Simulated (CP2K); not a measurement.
**C2H6Si (SMILES C[Si]C) at PBE0/TZV2P-MOLOPT-PBE0-GTH (core potential)**

Aim: the energy change on altering one bond length of C2H6Si at PBE0/TZV2P-MOLOPT-PBE0-GTH (core potential), from 2 runs. 

Program for the calculation: CP2K 2026.2.

1 further run of the same task is left out (set aside as unsound or not needed). Runs told in other sessions of the task aren't counted.

## Step 1: The molecule

The species is C2H6Si (9 atoms), meant as a singlet with charge 0. As SMILES, `C[Si]C`. The coordinates come from a PBE0-D4/def2-TZVP relaxation.

Bond lengths: C1–Si2 1.896 Å, Si2–C3 1.896 Å, C1–H4 1.102 Å, C1–H5 1.091 Å, C1–H6 1.095 Å, C3–H7 1.095 Å, C3–H8 1.091 Å, C3–H9 1.102 Å. Some angles: C1–Si2–C3 97.8°, Si2–C1–H4 105.3°, Si2–C1–H5 113.7°, Si2–C1–H6 114.0°, Si2–C3–H7 113.9°, Si2–C3–H8 113.7°, Si2–C3–H9 105.3°, H4–C1–H5 107.1°, H4–C1–H6 106.4°, H5–C1–H6 109.8°.

## Step 2: The energy at PBE0/TZV2P-MOLOPT-PBE0-GTH (core potential)

mol.inp reads:

```
&GLOBAL
  PROJECT_NAME mol
  RUN_TYPE ENERGY
  PRINT_LEVEL MEDIUM
&END GLOBAL
&FORCE_EVAL
  METHOD QUICKSTEP
  &DFT
    BASIS_SET_FILE_NAME BASIS_MOLOPT_UZH
    BASIS_SET_FILE_NAME BASIS_ADMM_UZH
    POTENTIAL_FILE_NAME POTENTIAL_UZH
    &QS
      METHOD GPW
      EPS_DEFAULT 1.0E-10
    &END QS
    &MGRID
      CUTOFF 400
      REL_CUTOFF 50
      NGRIDS 4
    &END MGRID
    # isolated system
    &POISSON
      PERIODIC NONE
      POISSON_SOLVER MULTIPOLE
    &END POISSON
    # self-consistent field
    &SCF
      SCF_GUESS ATOMIC
      EPS_SCF 1.0E-06
      MAX_SCF 100
      ADDED_MOS 3
      &DIAGONALIZATION
        ALGORITHM STANDARD
      &END DIAGONALIZATION
      &MIXING
        METHOD DIRECT_P_MIXING
        ALPHA 0.4
      &END MIXING
    &END SCF
    &XC
      &XC_FUNCTIONAL
        &PBE
          SCALE_X 0.75
          SCALE_C 1.0
        &END PBE
      &END XC_FUNCTIONAL
      # exact exchange
      &HF
        FRACTION 0.25
        &SCREENING
          EPS_SCHWARZ 1.0E-09
        &END SCREENING
        &MEMORY
          MAX_MEMORY 1050
        &END MEMORY
      &END HF
    &END XC
    &AUXILIARY_DENSITY_MATRIX_METHOD
      ADMM_TYPE ADMMS
      EXCH_CORRECTION_FUNC PBEX
    &END AUXILIARY_DENSITY_MATRIX_METHOD
    # extra output
    &PRINT
      &MOMENTS
        PERIODIC F
        REFERENCE COM
        MAX_MOMENT 1
      &END MOMENTS
      &MO ON
        ENERGIES T
        OCCUPATION_NUMBERS T
        NDIGITS 6
        &EACH
          QS_SCF 0
        &END EACH
        ADD_LAST NUMERIC
      &END MO
      &HIRSHFELD OFF
      &END HIRSHFELD
    &END PRINT
  &END DFT
  &SUBSYS
    # box in angstrom
    &CELL
      ABC 9.5 10.9 10
      PERIODIC NONE
    &END CELL
    &COORD
      C     -0.527400     1.047300    -0.805300
      Si     0.896800    -0.199700    -0.912800
      C      0.601900    -1.069400     0.746000
      H     -1.430700     0.480400    -1.082200
      H     -0.439700     1.875000    -1.511000
      H     -0.703500     1.436700     0.202600
      H     -0.455600    -1.193000     1.001000
      H      1.117900    -2.026600     0.837300
      H      1.028800    -0.397000     1.507100
    &END COORD
    &TOPOLOGY
      &CENTER_COORDINATES
      &END CENTER_COORDINATES
    &END TOPOLOGY
    &KIND C
      BASIS_SET ORB TZV2P-MOLOPT-PBE0-GTH-q4
      BASIS_SET AUX_FIT admm-tzp-q4
      POTENTIAL GTH-PBE0-q4
    &END KIND
    &KIND Si
      BASIS_SET ORB TZV2P-MOLOPT-PBE0-GTH-q4
      BASIS_SET AUX_FIT admm-tzp-q4
      POTENTIAL GTH-PBE0-q4
    &END KIND
    &KIND H
      BASIS_SET ORB TZV2P-MOLOPT-PBE0-GTH-q1
      BASIS_SET AUX_FIT admm-tzp-q1
      POTENTIAL GTH-PBE0-q1
    &END KIND
  &END SUBSYS
&END FORCE_EVAL
```

The run is started by

```
$ OMP_NUM_THREADS=1 cp2k.psmp -i mol.inp > mol.out 2>&1
```

The log of the run:

```text
CP2K| version string:                                       CP2K version 2026.2
[...]
 GLOBAL| Method name                                                        CP2K
[...]
 GLOBAL| Run type                                                         ENERGY
[...]
 DFT| Spin restricted Kohn-Sham (RKS) calculation                            RKS
 DFT| Multiplicity                                                             1
[...]
 DFT| Charge                                                                   0
[...]
 FUNCTIONAL| PBE:
 QS| Method:                                                                 GPW
[...]
 QS| Density cutoff [a.u.]:                                                200.0
[...]
 QS| Relative density cutoff [a.u.]:                                        25.0
[...]
                             - Atoms:                                          9
[...]
                             - Spherical basis functions:                    171
[...]
 Number of electrons:                                                         18
[...]
     1 P_Mix/Diag. 0.40E+00    3.8     1.54136984       -16.6836353496 -1.67E+01
[...]
    16 DIIS/Diag.  0.63E-06    2.8     0.00000055       -18.8262407220 -1.61E-12
  *** SCF run converged in    16 steps ***
[...]
  Overlap energy of the core charge distribution:               0.00000182371437
  Self energy of the core charge distribution:                -45.10029109290551
  Core Hamiltonian energy:                                     13.43074903593499
  Hartree energy:                                              19.63242164891863
  Exchange-correlation energy:                                 -5.23121788994697
  Hartree-Fock Exchange energy:                                -1.55790424769646
  Total energy:                                               -18.82624072198094
[...]
                     Mulliken Population Analysis
 #  Atom  Element  Kind  Atomic population                           Net charge
       1     C        1          4.344716                             -0.344716
       2     Si       2          3.734303                              0.265697
       3     C        1          4.344282                             -0.344282
       4     H        3          0.924877                              0.075123
       5     H        3          0.931530                              0.068470
       6     H        3          0.931804                              0.068196
       7     H        3          0.931087                              0.068913
       8     H        3          0.931600                              0.068400
       9     H        3          0.925800                              0.074200
 # Total charge                             18.000000                 -0.000000
[...]
  Dipole moment [Debye]
    X= -0.1103407E+01 Y=  0.2308165E+00 Z=  0.1114224E+01  Total=      1.5850170
 ENERGY| Total FORCE_EVAL ( QS ) energy [hartree]            -18.826240721980945
[...]
```

It took 47 s on 1 thread of Arm Neoverse V1, shared host; peak memory 0.99 GiB.

## Step 3: The distorted shape at the same level

qs.inp reads:

```
&GLOBAL
 PROJECT_NAME qs
 RUN_TYPE ENERGY
 PRINT_LEVEL MEDIUM
&END GLOBAL

&FORCE_EVAL
 METHOD QS
 &DFT
  BASIS_SET_FILE_NAME BASIS_MOLOPT_UZH
  BASIS_SET_FILE_NAME BASIS_ADMM_UZH
  POTENTIAL_FILE_NAME POTENTIAL_UZH
  CHARGE 0
  MULTIPLICITY 1
  &QS
   METHOD GPW
   EPS_DEFAULT 1.0E-10
  &END QS
  &MGRID
   CUTOFF 400
   REL_CUTOFF 50
   NGRIDS 4
  &END MGRID
  &POISSON
   PERIODIC NONE
   POISSON_SOLVER MULTIPOLE
  &END POISSON
  &SCF
   SCF_GUESS ATOMIC
   EPS_SCF 1.0E-06
   MAX_SCF 30
   &OT ON
    MINIMIZER DIIS
    PRECONDITIONER FULL_ALL
   &END OT
   &OUTER_SCF
    EPS_SCF 1.0E-06
    MAX_SCF 10
   &END OUTER_SCF
  &END SCF
  &XC
   &XC_FUNCTIONAL
    &PBE
     SCALE_X 0.75
     SCALE_C 1.0
    &END PBE
   &END XC_FUNCTIONAL
   &HF
    FRACTION 0.25
    &SCREENING
     EPS_SCHWARZ 1.0E-09
     SCREEN_ON_INITIAL_P F
    &END SCREENING
    &INTERACTION_POTENTIAL
     POTENTIAL_TYPE COULOMB
    &END INTERACTION_POTENTIAL
    &MEMORY
     MAX_MEMORY 1050
    &END MEMORY
   &END HF
  &END XC
  &AUXILIARY_DENSITY_MATRIX_METHOD
   ADMM_TYPE ADMMS
   EXCH_CORRECTION_FUNC PBEX
  &END AUXILIARY_DENSITY_MATRIX_METHOD
  &PRINT
   &MOMENTS
    PERIODIC F
    REFERENCE COM
    MAX_MOMENT 1
   &END MOMENTS
   &MO_CUBES
    NLUMO 1
    NHOMO -1
    WRITE_CUBE F
   &END MO_CUBES
   &HIRSHFELD OFF
   &END HIRSHFELD
  &END PRINT
 &END DFT
 &SUBSYS
  &CELL
   ABC [angstrom] 9.6 10.9 10.2
   PERIODIC NONE
  &END CELL
  &COORD
   C     -0.655451     0.845610    -1.033597
   Si     0.768749    -0.401390    -1.141097
   C      0.473849    -1.271090     0.517703
   H     -1.558751     0.278710    -1.310497
   H     -0.567751     1.673310    -1.739297
   H     -0.831551     1.235010    -0.025697
   H     -0.583651    -1.394690     0.772703
   H      0.989849    -2.228290     0.609003
   H      1.028800    -0.397000     1.507100
  &END COORD
  &TOPOLOGY
   &CENTER_COORDINATES
   &END CENTER_COORDINATES
  &END TOPOLOGY
  &KIND C
   BASIS_SET ORB TZV2P-MOLOPT-PBE0-GTH-q4
   BASIS_SET AUX_FIT admm-tzp-q4
   POTENTIAL GTH-PBE0-q4
  &END KIND
  &KIND Si
   BASIS_SET ORB TZV2P-MOLOPT-PBE0-GTH-q4
   BASIS_SET AUX_FIT admm-tzp-q4
   POTENTIAL GTH-PBE0-q4
  &END KIND
  &KIND H
   BASIS_SET ORB TZV2P-MOLOPT-PBE0-GTH-q1
   BASIS_SET AUX_FIT admm-tzp-q1
   POTENTIAL GTH-PBE0-q1
  &END KIND
 &END SUBSYS
&END FORCE_EVAL
```

The run is started by

```
$ OMP_NUM_THREADS=1 cp2k.psmp -i qs.inp > qs.out 2>&1
```

The log of the run:

```text
CP2K| version string:                                       CP2K version 2026.2
[...]
 GLOBAL| Method name                                                        CP2K
[...]
 GLOBAL| Run type                                                         ENERGY
[...]
 DFT| Spin restricted Kohn-Sham (RKS) calculation                            RKS
 DFT| Multiplicity                                                             1
[...]
 DFT| Charge                                                                   0
[...]
 FUNCTIONAL| PBE:
 QS| Method:                                                                 GPW
[...]
 QS| Density cutoff [a.u.]:                                                200.0
[...]
 QS| Relative density cutoff [a.u.]:                                        25.0
[...]
                             - Atoms:                                          9
[...]
                             - Spherical basis functions:                    171
[...]
 Number of electrons:                                                         18
[...]
     1 OT DIIS     0.15E+00    3.9     0.15300602       -16.7248938120 -1.67E+01
[...]
     4 OT DIIS     0.15E+00    2.8     0.00000069       -18.7901346381 -1.24E-09
  *** SCF run converged in     4 steps ***
[...]
  Overlap energy of the core charge distribution:               0.00000156516726
  Self energy of the core charge distribution:                -45.10029109290551
  Core Hamiltonian energy:                                     13.19419881673145
  Hartree energy:                                              19.81294648617049
  Exchange-correlation energy:                                 -5.16333294543385
  Hartree-Fock Exchange energy:                                -1.53365746785865
  Total energy:                                               -18.79013463812881
[...]
                     Mulliken Population Analysis
 #  Atom  Element  Kind  Atomic population                           Net charge
       1     C        1          4.341312                             -0.341312
       2     Si       2          3.750669                              0.249331
       3     C        1          4.363511                             -0.363511
       4     H        3          0.925887                              0.074113
       5     H        3          0.931353                              0.068647
       6     H        3          0.930108                              0.069892
       7     H        3          0.919064                              0.080936
       8     H        3          0.920241                              0.079759
       9     H        3          0.917855                              0.082145
 # Total charge                             18.000000                 -0.000000
[...]
  Dipole moment [Debye]
    X= -0.1144263E+01 Y=  0.1507187E+00 Z=  0.1033512E+01  Total=      1.5492582
[...]
 WARNING : did not converge in ot_eigensolver
 number of iterations          299  exceeded maximum
 current gradient / target gradient   2.7965687475253775E-004  /    1.0000000000000001E-005
[...]
 HOMO - LUMO gap [eV] :    3.940258
 ENERGY| Total FORCE_EVAL ( QS ) energy [hartree]            -18.790134638128809
[...]
```

Run time: 3.1 min. Hardware: 1 thread of Arm Neoverse V1, shared host; peak memory 0.98 GiB.

## Step 4: Summary of results

At PBE0/TZV2P-MOLOPT-PBE0-GTH (core potential):

| quantity | value |
| --- | --- |
| first shape: total energy | -18.82624 Eh |
| first shape: dipole moment | 1.59 D |
| first shape: HOMO energy | -5.96 eV |
| first shape: LUMO energy | -2.02 eV |
| first shape: HOMO–LUMO gap | 3.94 eV |
| distorted shape: total energy | -18.79013 Eh |
| distorted shape: dipole moment | 1.55 D |
| distorted shape: HOMO energy | -6.00 eV |
| distorted shape: LUMO energy | -2.06 eV |
| distorted shape: HOMO–LUMO gap | 3.94 eV |
| energy change with the C3–H9 bond stretched from 1.102 to 1.432 Å | 0.982 eV |

In words: With the C3–H9 bond stretched from 1.102 to 1.432 Å the energy rises by 0.98 eV (94.8 kJ/mol).
